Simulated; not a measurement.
Compare A (`FCC=C(F)F`) with its isomer B (`F/C=C/C(F)F`).

Calculated with an electronic-structure code (gas phase, PBE0-D4/def2-TZVP geometries, no zero-point term in ΔE). CCSD(T)/CBS adds triple-zeta CCSD(T) − MP2 to the extrapolated MP2 energy (def2 sets, frozen cores). Functionals use def2-TZVPP. B3LYP here is the variant with VWN-RPA as its local correlation; programs differ in this. Each species was taken in one conformer, which may not be the lowest.

(1) Which isomer does CCSD(T)/CBS put lower? Give the gap. (Estimate.)

(2) Give E(B) − E(A) in kJ/mol with ωB97M-V, CCSD(T)/def2-TZVPP, LDA (SPW92), B3LYP-D4, PBE0-D4, CCSD(T)/def2-SVP, r2SCAN-D4. (An estimate is asked.)

(3) Does the order hold for the free energy at 298.15 K (harmonic terms from PBE0-D4)? (Best estimate.)

Largest T1 diagnostic: 0.012.

Results:

(1) The program gave: B, by 15.2 kJ/mol.

(2) The program gave: ωB97M-V -12.5, CCSD(T)/def2-TZVPP -15.0, LDA (SPW92) -5.4, B3LYP-D4 -11.5, PBE0-D4 -8.4, CCSD(T)/def2-SVP -16.3, r2SCAN-D4 -9.4. None reverses the order clearly.

(3) The program gave: Yes: G(B) − G(A) = -15.1 kJ/mol, for one conformer each.

From BLYP to BHLYP (50 % exact exchange), in def2-TZVPP and without D4, E(B) − E(A) moves by −3.6 kJ/mol. Leaving LDA and LC-ωPBE aside and taking each functional with its dispersion term where it has one, the values, not all of them listed here, spread over 7.0 kJ/mol, from BHLYP-D4 to PBE-D4.

Wall-clock times of runs on species here (9 atoms): LC-wPBE/def2-TZVPP single point, 1.6 s; B3LYP-D4/def2-TZVPP single point (2 runs), 2.5 to 3.2 s each; B97M-V/def2-TZVPP single point (2 runs), 4.8 to 5.5 s each; CCSD(T)/def2-TZVPP single point (2 runs), 90 s to 2 min each. They ran on 4 threads of Arm Neoverse V2 or Intel Xeon Platinum 8488C. The hosts were shared, and the program was a development build.
